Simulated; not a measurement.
# Molecular dynamics of C2H7B

input.yaml

```yaml
crystal:
  periodic: [false, false, false]
  atoms:
    - { symbol: B, position_ang: [0.014873, -0.211888, -0.045833] }
    - { symbol: H, position_ang: [0.030803, -0.551509, 1.164966] }
    - { symbol: C, position_ang: [1.332813, 0.029431, -0.806669] }
    - { symbol: H, position_ang: [2.311748, -0.0562, -0.193558] }
    - { symbol: H, position_ang: [1.59617, -0.501985, -1.754925] }
    - { symbol: H, position_ang: [1.238718, 1.124461, -1.117578] }
    - { symbol: C, position_ang: [-1.347739, 0.090526, -0.794632] }
    - { symbol: H, position_ang: [-1.99749, -0.790023, -1.072735] }
    - { symbol: H, position_ang: [-1.985778, 0.790306, -0.166114] }
    - { symbol: H, position_ang: [-1.164746, 0.583924, -1.755811] }
basis:
  gaussian: { orbitals: "6-31G*" }
hamiltonian:
  xc: b3lyp
  dispersion: d4
md:
  timestep: 1.0
  n_steps: 250
  ensemble: nvt_langevin
  temperature: 2000.0
  initial_velocities: maxwell_boltzmann
  seed: 947402
  friction: 0.005
```

Launched with:

```bash
$ dft run input.yaml --threads 1 --pin off --max-ram 2048MiB --backend cpu --events-out ev --progress --plain --runs-dir out
```

It goes on from the last frame of an earlier run, with new velocities.

Output, in part (step lines, the closing report, with atoms numbered from 0):

```
md step     0: t =     0.00 fs  T =  1800.0 K  F+E_penalty+E_count = -2864.65280641 eV  E_kin = 2.326680 eV  (22 SCF iters)
[... lines left out ...]
Total energy: -2863.01215379 eV, -105.2137560325 hartree
Atom 0 at     0.451792     0.058999    -0.900322 Å, force    -1.405916    -2.051959    -0.713491 eV/Å
Atom 1 at     1.630521     0.149797    -1.132028 Å, force    -0.158238     0.413518     0.339381 eV/Å
Atom 2 at    -0.552887     1.087932    -0.272591 Å, force    -2.361419    -1.331177    -1.576107 eV/Å
Atom 3 at    -1.220106     1.203786    -1.177726 Å, force    -0.029911    -1.025291    -0.176257 eV/Å
Atom 4 at    -1.448889     0.907088     0.428204 Å, force     2.058432     0.352171    -0.258195 eV/Å
Atom 5 at    -0.231201     2.034609    -0.501378 Å, force     1.336733     3.295336     1.789165 eV/Å
Atom 6 at    -0.369815    -1.242319    -1.491714 Å, force     1.603950     0.494695     2.346909 eV/Å
Atom 7 at     0.073366    -2.173466    -0.813026 Å, force    -2.201009     1.992367    -1.004159 eV/Å
Atom 8 at    -1.418309    -0.798097    -1.552205 Å, force     0.737919    -2.099695     0.619487 eV/Å
Atom 9 at    -0.075318    -1.600163    -2.445669 Å, force     0.419459    -0.039966    -1.366732 eV/Å
Dipole moment:    -0.104444     0.069452    -0.042590 e Å
```

The steps, from the saved trajectory:

```tsv
time (fs)	T (K)	potential energy less start (eV)
0.0	1800	0.000
8.0	852	1.500
16.0	1119	0.799
24.0	1498	0.578
32.0	1435	1.006
40.0	949	1.447
48.0	1383	0.884
56.0	1452	0.926
64.0	937	1.771
72.0	1608	1.254
80.0	1841	1.067
88.0	1422	1.602
96.0	1503	1.370
104.0	1505	1.737
112.0	1962	1.527
120.0	1743	1.814
128.0	1431	1.947
136.0	1800	1.157
144.0	1736	1.333
152.0	1660	1.315
160.0	1291	1.762
168.0	1516	1.332
176.0	1687	1.055
184.0	1478	1.091
192.0	1299	1.301
200.0	1811	0.953
208.0	1441	1.312
216.0	1247	1.684
224.0	1552	1.287
232.0	2265	0.401
240.0	1217	1.984
248.0	1495	1.507
```

The run went to its last step. The mean temperature of the second half is 22 % below the set value. A run of 0.25 ps of so small a system gives no equilibrium averages.

The same pairs are bonded in the first frame and the last. Pairs count as bonded within 1.25 times the sum of covalent radii (0.12 Å more for H–H).

Last frame:

```xyz
10
Properties=species:S:1:pos:R:3
B 0.452 0.059 -0.900
H 1.631 0.150 -1.132
C -0.553 1.088 -0.273
H -1.220 1.204 -1.178
H -1.449 0.907 0.428
H -0.231 2.035 -0.501
C -0.370 -1.242 -1.492
H 0.073 -2.174 -0.813
H -1.418 -0.798 -1.552
H -0.075 -1.600 -2.446
```

Time of the run: 7.2 min on 1 thread of Arm Neoverse V1 (shared host), peak memory 0.11 GiB.
